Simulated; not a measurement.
Input (B3LYP/def2-TZVPD):

Input:
```yaml
crystal:
  periodic: [false, false, false]
  atoms:
    - {symbol: C, position_ang: [-0.00006527, 1.39141257, -0.00447394]}
    - {symbol: C, position_ang: [1.22077397, 0.76913671, -0.00304165]}
    - {symbol: C, position_ang: [1.20886106, -0.62966963, 0.00146165]}
    - {symbol: C, position_ang: [0.00006185, -1.31836914, 0.00423908]}
    - {symbol: C, position_ang: [-1.20880197, -0.62977943, 0.00258798]}
    - {symbol: C, position_ang: [-1.22084613, 0.76902582, -0.00190415]}
    - {symbol: H, position_ang: [2.15354861, 1.31848741, -0.00524246]}
    - {symbol: H, position_ang: [2.14579117, -1.17328202, 0.00277323]}
    - {symbol: H, position_ang: [0.00011262, -2.40056166, 0.00771875]}
    - {symbol: H, position_ang: [-2.14568108, -1.17347691, 0.00477252]}
    - {symbol: H, position_ang: [-2.15367231, 1.31829180, -0.00323583]}
basis:
  gaussian:
    orbitals: def2-TZVPD
hamiltonian:
  xc: {name: B3LYP}
magnetization: {spin_polarized: true, initial_magnetization: 1}
output: {forces: true}
```

Output:

```
Functional definition: B3LYP
integrals: 0.18 GiB planned
1299 factors; their error is unknown
mean field: 2.33 GiB planned
mean field evaluation 1: about -6293.4660 eV, gradient 4.5e1 eV
mean field evaluation 2: about -6286.8935 eV, gradient 5.8e1 eV
mean field evaluation 4: about -6303.4276 eV, gradient 4.3e0 eV
mean field evaluation 8: about -6303.5262 eV, gradient 1.2e-1 eV
mean field evaluation 16: about -6303.5016 eV, gradient 7.1e-3 eV
mean field -6303.50161833 eV, -231.6494118066 hartree, gradient 3.8e-5 eV, S^2 0.756948; 0 other end points of the search recorded, 0 dependent functions left out
the calculation of the forces begins
reference -6303.50190543 eV, -231.6494223574 hartree; 21, 20 occupied and 246, 247 virtual orbitals, 1299 factors
Total energy: -6303.50190543 eV, -231.6494223574 hartree
Atom 0 at    -0.000065     1.391413    -0.004474 Å, force    -0.000000     0.010194    -0.000033 eV/Å
Atom 1 at     1.220774     0.769137    -0.003042 Å, force     0.019983     0.017737    -0.000066 eV/Å
Atom 2 at     1.208861    -0.629670     0.001462 Å, force     0.014179    -0.006538     0.000014 eV/Å
Atom 3 at     0.000062    -1.318369     0.004239 Å, force     0.000001    -0.020575     0.000066 eV/Å
Atom 4 at    -1.208802    -0.629779     0.002588 Å, force    -0.014178    -0.006540     0.000028 eV/Å
Atom 5 at    -1.220846     0.769026    -0.001904 Å, force    -0.019984     0.017735    -0.000048 eV/Å
Atom 6 at     2.153549     1.318487    -0.005242 Å, force     0.011951     0.008236    -0.000032 eV/Å
Atom 7 at     2.145791    -1.173282     0.002773 Å, force     0.012487    -0.006670     0.000016 eV/Å
Atom 8 at     0.000113    -2.400562     0.007719 Å, force     0.000001    -0.015142     0.000049 eV/Å
Atom 9 at    -2.145681    -1.173477     0.004773 Å, force    -0.012486    -0.006671     0.000027 eV/Å
Atom 10 at    -2.153672     1.318292    -0.003236 Å, force    -0.011952     0.008235    -0.000021 eV/Å
Dipole moment:     0.000008    -0.180086     0.000579 e Å
```

It need not be the lowest isomer of its formula.
